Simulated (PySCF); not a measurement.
Gas-phase reaction: 2 CH₃SiF₃ + 2 CH₂F ⇌ 2 SiF₄ + H₂ + 4 CH₂

Energies from PySCF, thermal terms from the rigid-rotor harmonic-oscillator model, ideal gas at 1 bar. † marks an energy on the PBE0/def2-TZVP geometry and frequencies; other levels use their own. MP2 freezes the core. 6-31G* has spherical d functions here. Open shells (unrestricted): CH₂F (multiplicity 2), CH₂ (multiplicity 3); the rest are closed-shell singlets. CH₂F: computed as isolated molecules; such fragments, hydroxides, amides, oligomers or adducts are transient or little studied in the gas. MP2 isn't extrapolated to the basis-set limit; its ΔH°(298 K) is 947.2 kJ in def2-SVP and 947.0 kJ in def2-TZVPP. The harmonic model lacks anharmonicity and excited electronic states, which grow with temperature; levels with a mode under 35 cm⁻¹ are left out. Internal rotation in CH₃SiF₃ is treated as a harmonic vibration of one conformer, which makes the entropy rough.

| level | ΔE electronic, kJ | ΔH°(298 K), kJ | ΔS°(298 K), J/K | ΔG°(1600 K), kJ |
|---|---|---|---|---|
| BLYP/def2-TZVP† | 1057 | 981 | 376 | 358 |
| HF/6-31G* | 636 | 550 | 382 | -91 |
| MP2/def2-SVP† | 1024 | 947 | 376 | 324 |
| PBE/def2-TZVP† | 1114 | 1037 | 376 | 415 |
| PBE0/def2-QZVP† | 1068 | 991 | 376 | 368 |
| PBE0/def2-TZVP | 1071 | 994 | 376 | 371 |
ΔH° is lowest at HF/6-31G* and highest at PBE/def2-TZVP†. No reference value is set beside these.
